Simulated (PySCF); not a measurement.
## butylamine: proton affinities at several levels

Structure: `CCCCN` (C4H11N). Optimised structure (Å), atoms numbered from 1:
```
C     2.2519    0.1370   -0.1669
C     0.7604   -0.0179   -0.4143
C    -0.0255   -0.3764    0.8391
C    -1.5309   -0.4502    0.6235
N    -2.0644    0.8280    0.1908
H     2.6944   -0.7912    0.2308
H     2.4546    0.9349    0.5662
H     2.7932    0.3924   -1.0907
H     0.3389    0.9094   -0.8338
H     0.5878   -0.7969   -1.1785
H     0.3251   -1.3429    1.2420
H     0.1862    0.3687    1.6300
H    -2.0023   -0.8495    1.5475
H    -1.7400   -1.1915   -0.1678
H    -3.0534    0.7507   -0.0335
H    -1.9927    1.5113    0.9431
```

All levels share the PBE0-D3(BJ)/def2-SVP structures and the GFN2-xTB thermal terms; only the single-point energies (PySCF) change. Values are proton affinities (298 K, kJ/mol).

Measured (NIST Chemistry WebBook): proton affinity (−ΔH) 922 kJ/mol.

```csv
level,N5
ωB97M-D3(BJ)/def2-TZVP (grid 3),928
PBE0-D3(BJ)/def2-SV(P),930
PBE0-D3(BJ)/pcseg-1,930
BLYP-D3(BJ)/def2-TZVP,932
HSE06/def2-TZVP,936
r2SCAN-D3(BJ)/def2-TZVP (grid 3),936
PBE0-D3(BJ)/6-311+G**,937
"PBE0-D3(BJ)/6-311++G(2d,2p)",939
PBE0-D3(BJ)/def2-TZVP,939
PBE0-D3(BJ)/def2-SVP,945
PBE0-D3(BJ)/cc-pVDZ,946
PBE0-D3(BJ)/6-31G*,950
```

The spread: 22 kJ/mol, from 928 to 950.

Time and hardware: 12 timed runs behind this (inputs of 16 atoms) needed 5.4 s to 1.8 min of wall time each (median 19 s), on one thread of Intel Xeon Platinum 8581C. The hosts were shared with other jobs, which can slow a run.
